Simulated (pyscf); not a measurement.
Thermochemistry of product channels of `[F][N][F]` [doublet] + `[F][SiH3]` on the doublet surface, in kcal/mol, from ωB97M-D3(BJ)/def2-TZVP energies (ideal gas, 1 atm, RRHO with modes under 100 cm⁻¹ raised to 100, one conformer, R ln 2 for chiral ones without a mode under 150 cm⁻¹). Optimised with ωB97X-D3(BJ)/def2-SVP in PySCF.

```csv
products,ΔE,ΔH(298 K),ΔG(298 K),ΔG(1200 K)
`[F][SiH2][F]` + `[NH][F]` [doublet],-72.6,-70.7,-71.1,-72.3
`[F][SiH][N]([F])[F]` [doublet] + `[H][H]`,?,+21.3,+23.3,?
`[F][F]` + `[N][F]` [triplet] + `[SiH3]` [doublet],+183.5,+180.4,+170.1,+138.3
`[F][NH][F]` + `[F][SiH2]` [doublet],+19.6,+21.9,+20.9,+18.2
`[FH]` + `[F][N][SiH2][F]` [doublet],-39.6,-38.4,-38.1,-39.4
`[F]` [doublet] + `[F][NH][SiH2][F]`,-3.0,-0.1,+1.9,+6.1
```

Some entries are withheld; supply them.


- `[F][SiH][N]([F])[F]` [doublet] + `[H][H]`, ΔE: +23.0
- `[F][SiH][N]([F])[F]` [doublet] + `[H][H]`, ΔG(1200 K): +25.5

These are energies of the channels, which say nothing of barriers. F–SiH•–N(F)–F lies 186.5 kcal/mol over its isomer •HN–Si(F)(F)–F (electronic energy, ωB97M-D3(BJ)/def2-TZVP). F–N•–SiH₂–F lies 109.8 kcal/mol over its isomer H₂N–Si•(F)–F (electronic energy, ωB97M-D3(BJ)/def2-TZVP). Left out: orbital degeneracy and the spin-orbit lowering of F.
